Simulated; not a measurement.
Structure relaxation of SnPd

Computed with an electronic-structure code, DFT PBE, scalar-relativistic, plane waves, PAW. Cutoff 420 eV, Γ-centred k mesh, Gaussian smearing, no spin polarisation in the final step.

SnPd was placed on the CuPt (L1_1) structure type (R-3m, No. 166), with Sn in place of Cu, Pd in place of Pt, at a guessed volume.

```
CELL_PARAMETERS angstrom
1.55511 0.89785 4.95333
-1.55511 0.89785 4.95333
0.00000 -1.79569 4.95333
ATOMIC_POSITIONS crystal
Sn 0.00000 0.00000 0.00000
Pd 0.50000 0.50000 0.50000
```

Cell and atoms relax at zero pressure; the relaxation can't lower the symmetry of the start. After a coarse first stage the cell is made exact in the group found at 0.06 Å.

The zero of energy is the elements' standard structures at the same level; no fitted shifts are applied.

**Question.** What does it relax into?

**Answer.** It keeps R-3m (No. 166). The result has the CuPt (L1_1) structure. Conventional cell: a = 3.278 Å, c = 12.642 Å. Sn has 6 Pd at 2.83 Å and 6 Sn at 3.28 Å; Pd is coordinated by 6 Sn at 2.83 Å and 6 Pd at 3.28 Å.

Space group R-3m:H (No. 166). a = 3.278 Å, b = 3.278 Å, c = 12.642 Å, α = 90.00°, β = 90.00°, γ = 120.00°
| atom | site | symmetry | x | y | z |
| --- | --- | --- | --- | --- | --- |
| Sn | 3a | -3m | 0.0000 | 0.0000 | 0.0000 |
| Pd | 3b | -3m | 0.6667 | 0.3333 | 0.8333 |

**Question.** What are its volume, energy, density and gap?

**Answer.** The volume per atom is 19.61 Å³ and the density is 9.53 g/cm³. The energy over the elements is -0.33 eV/atom. The gap on the 24×24×24 mesh is 0 eV (a metal).

The final run used a 24×24×24 mesh on its 2-atom cell and 0.10 eV smearing. For metals, differences of a few meV/atom aren't resolved. A structure relaxed within its symmetry needn't be a true minimum.

Cost: 3 runs of about 2.2 core-minutes in all, on Intel Xeon 6975P-C (Granite Rapids) (shared hosts).